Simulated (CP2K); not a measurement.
**C2H4O (acetaldehyde): GFN2-xTB**

Aim: the vertical ionisation energy of C2H4O (acetaldehyde) at GFN2-xTB, from 2 runs. 

The results are computed with CP2K 2026.2.

3 further runs of the same task are left out: 3 that didn't finish.

## (1) Starting point

C2H4O has 7 atoms, charge 0, and is taken as a singlet. SMILES: `CC=O`. The shape is that of a PBE0-D4/def2-TZVP optimisation.

Bond lengths: C1–C2 1.494 Å, C2–O3 1.200 Å, C1–H4 1.095 Å, C1–H5 1.089 Å, C1–H6 1.095 Å, C2–H7 1.113 Å. Angles: C1–C2–O3 124.8°, C1–C2–H7 115.0°, O3–C2–H7 120.2°, C2–C1–H4 109.4°, C2–C1–H5 110.9°, C2–C1–H6 109.4°, H4–C1–H5 110.2°, H4–C1–H6 106.5°, H5–C1–H6 110.2°.

## (2) The energy at GFN2-xTB

Contents of molecule.xyz:

```xyz
7

C     -0.499870     0.318980    -0.256180
C      0.667960    -0.423170     0.307880
O      1.559240    -0.892950    -0.343730
H     -1.426940    -0.181110     0.041630
H     -0.436060     0.378160    -1.341720
H     -0.535360     1.324010     0.176110
H      0.671030    -0.523920     1.416030
```

Contents of qs.inp:

```
&GLOBAL
 PROJECT qs
 RUN_TYPE ENERGY
 PRINT_LEVEL MEDIUM
&END GLOBAL

&FORCE_EVAL
 METHOD Quickstep
 &DFT
  &QS
   METHOD XTB
   EPS_DEFAULT 1.0E-10
   &XTB
    GFN_TYPE TBLITE
    &TBLITE
     METHOD GFN2
    &END TBLITE
    CHECK_ATOMIC_CHARGES F
   &END XTB
  &END QS
  &POISSON
   PERIODIC NONE
   POISSON_SOLVER ANALYTIC
  &END POISSON
  &SCF
   SCF_GUESS ATOMIC
   EPS_SCF 1.0E-07
   MAX_SCF 150
   ADDED_MOS 4
   &DIAGONALIZATION
    ALGORITHM STANDARD
   &END DIAGONALIZATION
   &MIXING
    METHOD DIRECT_P_MIXING
    ALPHA 0.4
   &END MIXING
   &SMEAR ON
    METHOD FERMI_DIRAC
    ELECTRONIC_TEMPERATURE [K] 300
   &END SMEAR
  &END SCF
  &PRINT
   &MOMENTS
    PERIODIC F
    REFERENCE COM
    MAX_MOMENT 1
   &END MOMENTS
   &MO ON
    ENERGIES T
    OCCUPATION_NUMBERS T
    NDIGITS 6
    &EACH
     QS_SCF 0
    &END EACH
    ADD_LAST NUMERIC
   &END MO
   &HIRSHFELD OFF
   &END HIRSHFELD
  &END PRINT
 &END DFT
 &SUBSYS
  &CELL
   ABC 19 18.2 18.8
   PERIODIC NONE
  &END CELL
  &TOPOLOGY
   COORD_FILE_NAME molecule.xyz
   COORD_FILE_FORMAT XYZ
   &CENTER_COORDINATES
   &END CENTER_COORDINATES
  &END TOPOLOGY
 &END SUBSYS
&END FORCE_EVAL
```

Run with:

```bash
$ OMP_NUM_THREADS=1 cp2k.psmp qs.inp > qs.out
```

Log:

```text
CP2K| version string:                                       CP2K version 2026.2
[...]
 GLOBAL| Method name                                                        CP2K
[...]
 GLOBAL| Run type                                                         ENERGY
[...]
                             - Atoms:                                          7
[...]
                             - Spherical basis functions:                     16
[...]
 Number of electrons:                                                         18
[...]
  *** SCF run converged in    14 steps ***
[...]
  Fermi energy:                                                -0.29819028450912
[...]
 TB_DIPOLE| Moment [Debye]         -2.16139950       1.21462231       0.73593944
 TB_DIPOLE| Derivative [a.u.]       0.00000000       0.00000000       0.00000000
[...]
 ENERGY| Total FORCE_EVAL ( QS ) energy [hartree]            -10.356543089507406
[...]
```

Run time: 0.2 s. Hardware: 1 thread of Arm Neoverse V2, shared host.

## (3) The doublet cation, same level

molecule.xyz is that of step 2.

Contents of calc.inp:

```
&GLOBAL
  PROJECT_NAME calc
  RUN_TYPE ENERGY
  PRINT_LEVEL MEDIUM
&END GLOBAL

&FORCE_EVAL
  METHOD QUICKSTEP
  &DFT
    CHARGE 1
    MULTIPLICITY 2
    UKS T
    &QS
      METHOD XTB
      EPS_DEFAULT 1.0E-10
      &XTB
        GFN_TYPE TBLITE
        &TBLITE
          METHOD GFN2
        &END TBLITE
        CHECK_ATOMIC_CHARGES F
      &END XTB
    &END QS
    &POISSON
      PERIODIC NONE
      POISSON_SOLVER ANALYTIC
    &END POISSON
    &SCF
      SCF_GUESS ATOMIC
      EPS_SCF 1.0E-07
      MAX_SCF 150
      ADDED_MOS 4
      &DIAGONALIZATION
        ALGORITHM STANDARD
      &END DIAGONALIZATION
      &MIXING
        METHOD DIRECT_P_MIXING
        ALPHA 0.4
      &END MIXING
      &SMEAR ON
        METHOD FERMI_DIRAC
        ELECTRONIC_TEMPERATURE [K] 300
        FIXED_MAGNETIC_MOMENT 1.0
      &END SMEAR
    &END SCF
    &PRINT
      &MOMENTS
        PERIODIC F
        REFERENCE COM
        MAX_MOMENT 1
      &END MOMENTS
      &MO ON
        ENERGIES T
        OCCUPATION_NUMBERS T
        NDIGITS 6
        &EACH
          QS_SCF 0
        &END EACH
        ADD_LAST NUMERIC
      &END MO
      &HIRSHFELD OFF
      &END HIRSHFELD
    &END PRINT
  &END DFT
  &SUBSYS
    &CELL
      ABC [angstrom] 19 18.2 18.8
      PERIODIC NONE
    &END CELL
    &TOPOLOGY
      COORD_FILE_NAME molecule.xyz
      COORD_FILE_FORMAT XYZ
      &CENTER_COORDINATES
      &END CENTER_COORDINATES
    &END TOPOLOGY
  &END SUBSYS
&END FORCE_EVAL
```

Run with:

```bash
$ OMP_NUM_THREADS=1 cp2k.psmp calc.inp > calc.out
```

Log:

```text
CP2K| version string:                                       CP2K version 2026.2
[...]
 GLOBAL| Method name                                                        CP2K
[...]
 GLOBAL| Run type                                                         ENERGY
[...]
                             - Atoms:                                          7
[...]
                             - Spherical basis functions:                     16
[...]
 Number of electrons:                                                          9
[...]
  *** SCF run converged in    17 steps ***
[...]
  Fermi energy:                                                -0.65238768237059
[...]
 TB_DIPOLE| Moment [Debye]         -2.82110545       1.50849903       1.82120842
 TB_DIPOLE| Derivative [a.u.]       0.00000000       0.00000000       0.00000000
[...]
 ENERGY| Total FORCE_EVAL ( QS ) energy [hartree]             -9.806106627201450
[...]
```

Run time: 0.22 s. Hardware: 1 thread of Arm Neoverse V2, shared host.

## (4) Summary of results

At GFN2-xTB:

| quantity | value |
| --- | --- |
| singlet C2H4O: total energy | -10.35654 Eh |
| singlet C2H4O: dipole moment (from atomic charges alone) | 2.59 D |
| singlet C2H4O: HOMO energy | -11.15 eV |
| singlet C2H4O: LUMO energy | -7.22 eV |
| singlet C2H4O: HOMO–LUMO gap | 3.93 eV |
| singlet C2H4O: dispersion energy | -5.36 kJ/mol |
| doublet cation: total energy | -9.80611 Eh |
| doublet cation: HOMO energy (highest over α and β) | -19.34 eV |
| doublet cation: LUMO energy (lowest over α and β) | -18.75 eV |
| doublet cation: dispersion energy | -3.84 kJ/mol |
| vertical ionisation energy (to the doublet cation) | 14.978 eV |

**Reading.** The vertical ionisation energy comes to 14.98 eV (345 kcal/mol). xTB total energies overstate such differences by several eV unless an empirical shift is taken off; none is applied here. The dipole (singlet C2H4O) comes from point charges on the atoms alone, without atomic dipoles, so it is partial.
